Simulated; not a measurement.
**C2H5O2: rigid scan of one bond length, by script**

The task is a rigid scan of one bond length, for C2H5O2.

Program: an electronic-structure code, driven from Python. Level of theory: PBE0/6-31G*. These are calculated values, not measurements.

### 1 The structure

Bond lengths: O1–C2 1.396 Å, C2–C3 1.526 Å, C3–O4 1.402 Å, C2–H5 1.111 Å, C2–H6 1.110 Å, C3–H7 1.111 Å, C3–H8 1.114 Å, O4–H9 0.993 Å. Angles: O1–C2–C3 110.1°, O1–C2–H5 109.3°, O1–C2–H6 109.1°, C3–C2–H5 110.1°, C3–C2–H6 109.5°, H5–C2–H6 108.7°, C2–C3–O4 110.6°, C2–C3–H7 109.3°, C2–C3–H8 109.8°, O4–C3–H7 108.8°, O4–C3–H8 110.4°, H7–C3–H8 107.8°, C3–O4–H9 106.6°.

No structure file is read: the coordinates are typed or built in the script.

### 2 The code

The input, scan.py:

```python
# -*- coding: utf-8 -*-
import dft as az
from ase import Atoms
import numpy as np

config = {
    'basis': '6-31G*',
    'xc': 'PBE0',
}


def main():
    atoms = Atoms(['O', 'C', 'C', 'O', 'H', 'H', 'H', 'H', 'H'], positions=[
        [1.4316, 0.1964, 1.2023],
        [0.9022, -0.185, -0.0315],
        [-0.6191, -0.2699, 0.0549],
        [-1.1639, 0.9756, 0.3977],
        [1.1992, 0.5558, -0.8038],
        [1.3143, -1.177, -0.3124],
        [-0.9021, -1.0115, 0.8319],
        [-1.0331, -0.6203, -0.9179],
        [-1.129, 1.5359, -0.4212],
    ])
    mol = az.Crystal.molecule_from_ase(atoms)

    symbols = [site.symbol for site in mol.cartesian_sites]
    start = np.array([site.position_ang for site in mol.cartesian_sites])
    axis = (start[0] - start[1]) / np.linalg.norm(start[0] - start[1])
    moving = [0]
    lengths, energies = [1.228, 1.284, 1.34, 1.396, 1.452, 1.507, 1.563, 1.647], []
    for length in lengths:
        xyz = start.copy()
        xyz[moving] += (length - np.linalg.norm(start[0] - start[1])) * axis
        point = az.Crystal.molecule()
        for symbol, place in zip(symbols, xyz):
            point = point.atom(symbol, place.tolist())
        base = (
            point.calculation()
            .basis(gaussian=config['basis'])
            .functional(config['xc'])
            .spin('collinear', total=1)
        )
        data = base.run(threads=1, pin='off').report
        energies.append(data['free_energy_ev'])
        print(f'r = {length:6.3f} A  E = {energies[-1]:.5f} eV  <S^2> = {abs(data["mean_field"]["state"]["spin_squared"]):.3f}')

    fit = np.polynomial.Polynomial.fit(lengths, np.array(energies) - min(energies), 4).convert()
    roots = [r.real for r in fit.deriv().roots() if abs(r.imag) < 1e-9 and fit.deriv(2)(r.real) > 0]
    r_e = min(roots, key=lambda r: abs(r - lengths[int(np.argmin(energies))]))
    print(f'minimum of the fit at {r_e:.4f} A, force constant {fit.deriv(2)(r_e):.2f} eV/A^2')


if __name__ == '__main__':
    main()
```

### 3 Running it

Started as:

```sh
$ python scan.py
```

The program printed:

```text
r =  1.228 A  E = -6239.43399 eV  <S^2> = 0.754
r =  1.284 A  E = -6239.75883 eV  <S^2> = 0.754
r =  1.340 A  E = -6239.89921 eV  <S^2> = 0.753
r =  1.396 A  E = -6239.90550 eV  <S^2> = 0.753
r =  1.452 A  E = -6239.81501 eV  <S^2> = 0.753
r =  1.507 A  E = -6239.65908 eV  <S^2> = 0.753
r =  1.563 A  E = -6239.45271 eV  <S^2> = 0.754
r =  1.647 A  E = -6239.08611 eV  <S^2> = 0.755
minimum of the fit at 1.3703 A, force constant 36.18 eV/A^2
```

Wall time 62 s (1 thread of Arm Neoverse V1, shared host); peak memory 0.24 GiB.

### 4 The engine's runs

One row for each of the 8 runs:

| run | distance (Å) | energy from run 4 (eV) | <S²> | SCF cycles | CPU time (s) |
| --- | --- | --- | --- | --- | --- |
| 1 | 1.23 | 0.4715 | 0.75 | 48 | 7.5 |
| 2 | 1.28 | 0.1467 | 0.75 | 40 | 7.6 |
| 3 | 1.34 | 0.0063 | 0.75 | 41 | 7.7 |
| 4 | 1.40 | 0.0000 | 0.75 | 46 | 8 |
| 5 | 1.45 | 0.0905 | 0.75 | 46 | 8 |
| 6 | 1.51 | 0.2464 | 0.75 | 42 | 7.5 |
| 7 | 1.56 | 0.4528 | 0.75 | 40 | 7.3 |
| 8 | 1.65 | 0.8194 | 0.75 | 43 | 7.5 |

### 5 Outcome

```
                        quantity     value
bond length at the fit's minimum  1.3703 Å
                   runs compared         8
                 range of energy  0.819 eV
      lowest point, distance (Å)      1.40
```

What this shows: The lowest point, at 1.40, lies inside the range. The ends stand 0.472 and 0.819 eV above it. The distance scanned is the script's pair 1, 0. The rest of the molecule is held rigid at a force-field or estimated start geometry, and the basis set is modest; single-reference methods fail as a bond breaks. 
